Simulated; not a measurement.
A made-up structure of C3H5O (charge +1), singlet:

C1  (-0.186, 1.565, -0.690)
C2  (-0.229, -0.290, 0.696)
O3  (0.146, 0.301, -0.526)
C4  (0.015, -1.470, 0.992)
H5  (0.080, 2.065, -1.613)
H6  (-0.719, 2.119, 0.073)
H7  (0.619, -0.293, -1.130)
H8  (-0.330, -1.802, 1.968)
H9  (0.548, -2.126, 0.300)
(Å)

It is relaxed with PBE-D4/def2-SVP and then PBE0-D4/def2-TZVP. Atoms count as bonded within 1.22 times the sum of their covalent radii (H–H: 0.88 Å). The end point is not checked to be a true minimum.

(1) Does its bonding change? (A judgement: the text doesn't fix the answer.)

Answers

(1) The calculation gives: Yes. Formed: C2–H7; broken: O3–H7.

Where it ends: The first stage lowers the energy by 5.75 eV in 62 steps. It ends as C₃H₅O ([CH2][CH][O][CH2]), total charge +1:
C1  (0.002, 1.503, -0.486)
C2  (0.093, -0.837, -0.401)
O3  (0.510, 0.444, -0.877)
C4  (-0.065, -1.061, 0.884)
H5  (-0.838, 1.496, 0.213)
H6  (0.436, 2.420, -0.882)
H7  (0.042, -1.524, -1.234)
H8  (-0.352, -2.055, 1.203)
H9  (0.117, -0.316, 1.650)
(Å)

Labels in which every atom is bracketed show which atoms are joined, not bond orders.

For scale, one of the runs: PBE0-D4/def2-TZVP relaxation, 154 basis functions, launched by `dft run in.yaml --threads 2 --pin off --events-out ev --progress --plain --max-ram 4352MiB`. The run took about 26 s on 2 CPU threads of an Arm Neoverse V2 (shared host).
